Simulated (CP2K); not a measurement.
# F2 (fluorine): Pade/SZV-MOLOPT-SR-GTH (core potential)

What is the vertical ionisation energy of F2 (fluorine) at Pade/SZV-MOLOPT-SR-GTH (core potential)? 

The results are computed with CP2K 2026.2.

## (1) The molecule

F2 has 2 atoms, charge 0, and is taken as a singlet. As SMILES, `FF`. The shape is that of a PBE0-D4/def2-TZVP optimisation.

Bond lengths: F1–F2 1.376 Å.

## (2) A single-point energy at Pade/SZV-MOLOPT-SR-GTH (core potential)

File run.inp:

```
&GLOBAL
  PROJECT run
  RUN_TYPE ENERGY
  PRINT_LEVEL MEDIUM
&END GLOBAL

&FORCE_EVAL
  METHOD Quickstep
  &DFT
    BASIS_SET_FILE_NAME BASIS_MOLOPT
    POTENTIAL_FILE_NAME GTH_POTENTIALS
    &QS
      METHOD GPW
      EPS_DEFAULT 1.0E-10
    &END QS
    &MGRID
      CUTOFF 400
      REL_CUTOFF 50
      NGRIDS 4
    &END MGRID
    # no periodic images
    &POISSON
      PERIODIC NONE
      POISSON_SOLVER MULTIPOLE
    &END POISSON
    # SCF settings
    &SCF
      SCF_GUESS ATOMIC
      EPS_SCF 1.0E-06
      MAX_SCF 50
      &OT
        MINIMIZER DIIS
        PRECONDITIONER FULL_SINGLE_INVERSE
      &END OT
      &OUTER_SCF
        EPS_SCF 1.0E-06
        MAX_SCF 10
      &END OUTER_SCF
    &END SCF
    # exchange and correlation
    &XC
      &XC_FUNCTIONAL PADE
      &END XC_FUNCTIONAL
    &END XC
    # extra output
    &PRINT
      &MOMENTS
        PERIODIC F
        REFERENCE COM
        MAX_MOMENT 1
      &END MOMENTS
      &MO_CUBES
        NLUMO 1
        NHOMO -1
        WRITE_CUBE F
      &END MO_CUBES
      &HIRSHFELD OFF
      &END HIRSHFELD
    &END PRINT
  &END DFT
  # atoms, cell and kinds
  &SUBSYS
    # box in angstrom
    &CELL
      ABC 8.2 7.4 7.6
      PERIODIC NONE
    &END CELL
    &COORD
      UNIT bohr
      F     -1.1034111     0.4013778    -0.5574692
      F      1.1034111    -0.4013778     0.5574692
    &END COORD
    &TOPOLOGY
      &CENTER_COORDINATES
      &END CENTER_COORDINATES
    &END TOPOLOGY
    &KIND F
      BASIS_SET SZV-MOLOPT-SR-GTH-q7
      POTENTIAL GTH-PADE-q7
    &END KIND
  &END SUBSYS
&END FORCE_EVAL
```

The run is started by

```console
$ OMP_NUM_THREADS=1 cp2k.psmp run.inp > run.out
```

Log:

```text
CP2K| version string:                                       CP2K version 2026.2
[...]
 GLOBAL| Method name                                                        CP2K
[...]
 GLOBAL| Run type                                                         ENERGY
[...]
 DFT| Spin restricted Kohn-Sham (RKS) calculation                            RKS
 DFT| Multiplicity                                                             1
[...]
 DFT| Charge                                                                   0
[...]
 FUNCTIONAL| PADE:
 QS| Method:                                                                 GPW
[...]
 QS| Density cutoff [a.u.]:                                                200.0
[...]
 QS| Relative density cutoff [a.u.]:                                        25.0
[...]
                             - Atoms:                                          2
[...]
                             - Spherical basis functions:                      8
[...]
 Number of electrons:                                                         14
[...]
     1 OT DIIS     0.80E-01    0.2     0.54143152       -47.7248417462 -4.77E+01
[...]
    17 OT DIIS     0.80E-01    0.2     0.00000015       -48.1806164939 -3.87E-12
  *** SCF run converged in    17 steps ***
[...]
  Overlap energy of the core charge distribution:               0.00000000000000
  Self energy of the core charge distribution:               -126.50879245815089
  Core Hamiltonian energy:                                     35.15881767717674
  Hartree energy:                                              52.07044558507675
  Exchange-correlation energy:                                 -8.90108729797598
  Total energy:                                               -48.18061649387338
[...]
                     Mulliken Population Analysis
 #  Atom  Element  Kind  Atomic population                           Net charge
       1     F        1          7.000000                             -0.000000
       2     F        1          7.000000                              0.000000
 # Total charge                             14.000000                  0.000000
[...]
  Dipole moment [Debye]
    X=  0.1038539E-07 Y= -0.4449762E-08 Z=  0.5098343E-08  Total=      0.0000000
[...]
 HOMO - LUMO gap [eV] :    3.640094
 ENERGY| Total FORCE_EVAL ( QS ) energy [hartree]            -48.180616493873380
[...]
```

It took 6.9 s on 1 thread of Intel Xeon Platinum 8488C (Sapphire Rapids), shared host; peak memory 0.46 GiB.

## (3) The doublet cation

File job.inp:

```
&GLOBAL
  PROJECT job
  RUN_TYPE ENERGY
  PRINT_LEVEL MEDIUM
&END GLOBAL

&FORCE_EVAL
  METHOD QS
  &DFT
    BASIS_SET_FILE_NAME BASIS_MOLOPT
    POTENTIAL_FILE_NAME GTH_POTENTIALS
    CHARGE 1
    MULTIPLICITY 2
    LSD T
    &QS
      METHOD GPW
      EPS_DEFAULT 1.0E-10
    &END QS
    &MGRID
      CUTOFF 400
      REL_CUTOFF 50
      NGRIDS 4
    &END MGRID
    &POISSON
      PERIODIC NONE
      POISSON_SOLVER MULTIPOLE
    &END POISSON
    &SCF
      SCF_GUESS ATOMIC
      EPS_SCF 1.0E-06
      MAX_SCF 30
      &OT
        MINIMIZER DIIS
        PRECONDITIONER FULL_ALL
      &END OT
      &OUTER_SCF
        EPS_SCF 1.0E-06
        MAX_SCF 5
      &END OUTER_SCF
    &END SCF
    &XC
      &XC_FUNCTIONAL PADE
      &END XC_FUNCTIONAL
    &END XC
    &PRINT
      &MOMENTS
        PERIODIC F
        REFERENCE COM
        MAX_MOMENT 1
      &END MOMENTS
      &MO_CUBES
        NLUMO 5
        NHOMO -1
        WRITE_CUBE F
      &END MO_CUBES
      &HIRSHFELD OFF
      &END HIRSHFELD
    &END PRINT
  &END DFT
  &SUBSYS
    &CELL
      ABC 8.2 7.4 7.6
      PERIODIC NONE
    &END CELL
    &COORD
      UNIT bohr
      F     -1.1034111     0.4013778    -0.5574692
      F      1.1034111    -0.4013778     0.5574692
    &END COORD
    &TOPOLOGY
      &CENTER_COORDINATES
      &END CENTER_COORDINATES
    &END TOPOLOGY
    &KIND F
      BASIS_SET SZV-MOLOPT-SR-GTH-q7
      POTENTIAL GTH-PADE-q7
    &END KIND
  &END SUBSYS
&END FORCE_EVAL
```

The run is started by

```console
$ OMP_NUM_THREADS=1 cp2k.psmp -i job.inp -o job.out
```

Log:

```text
CP2K| version string:                                       CP2K version 2026.2
[...]
 GLOBAL| Method name                                                        CP2K
[...]
 GLOBAL| Run type                                                         ENERGY
[...]
 DFT| Spin unrestricted (spin-polarized) Kohn-Sham calculation               UKS
 DFT| Multiplicity                                                             2
[...]
 DFT| Charge                                                                   1
[...]
 FUNCTIONAL| PADE:
 QS| Method:                                                                 GPW
[...]
 QS| Density cutoff [a.u.]:                                                200.0
[...]
 QS| Relative density cutoff [a.u.]:                                        25.0
[...]
                             - Atoms:                                          2
[...]
                             - Spherical basis functions:                      8
[...]
 Number of electrons:                                                          7
[...]
     1 OT DIIS     0.15E+00    0.4     0.28370942       -47.1138540256 -4.71E+01
[...]
    12 OT DIIS     0.15E+00    0.5     0.00000092       -47.5200126917 -2.06E-08
  *** SCF run converged in    12 steps ***
[...]
  Overlap energy of the core charge distribution:               0.00000000000000
  Self energy of the core charge distribution:               -126.50879245815089
  Core Hamiltonian energy:                                     32.08544623306944
  Hartree energy:                                              54.97580786268078
  Exchange-correlation energy:                                 -8.07247432932241
  Total energy:                                               -47.52001269172307
[...]
                     Mulliken Population Analysis
 #  Atom  Element  Kind  Atomic population (alpha,beta) Net charge  Spin moment
       1     F        1         3.499999     3.000002     0.500000     0.499997
       2     F        1         3.500001     2.999998     0.500000     0.500003
 # Total charge and spin        7.000000     6.000000     1.000000     1.000000
[...]
  Dipole moment [Debye]
    X=  0.8728366E-06 Y= -0.2283131E-05 Z=  0.4243364E-05  Total=      0.0000049
[...]
 HOMO - LUMO gap [eV] :   -0.062815
 ENERGY| Total FORCE_EVAL ( QS ) energy [hartree]            -47.520012691723075
[...]
```

Wall time 23 s (1 thread of Intel Xeon Platinum 8488C (Sapphire Rapids), shared host); peak memory 0.49 GiB.

## (4) Summary of results

Level: Pade/SZV-MOLOPT-SR-GTH (core potential).

| quantity | value |
| --- | --- |
| singlet F2: total energy | -48.18062 Eh |
| singlet F2: dipole moment | 0.00 D |
| singlet F2: HOMO energy | -9.99 eV |
| singlet F2: LUMO energy | -6.35 eV |
| singlet F2: HOMO–LUMO gap | 3.64 eV |
| doublet cation: total energy | -47.52001 Eh |
| doublet cation: HOMO energy (highest over α and β) | -25.83 eV |
| doublet cation: ⟨S²⟩ | 0.750 |
| vertical ionisation energy (to the doublet cation) | 17.976 eV |

**Reading.** Removing an electron at fixed nuclei costs 17.98 eV (1734 kJ/mol). The negative HOMO energy of the first species, 9.99 eV, lies 7.99 eV below that difference. In a minimal basis such a difference can be off by several eV, whatever the method.
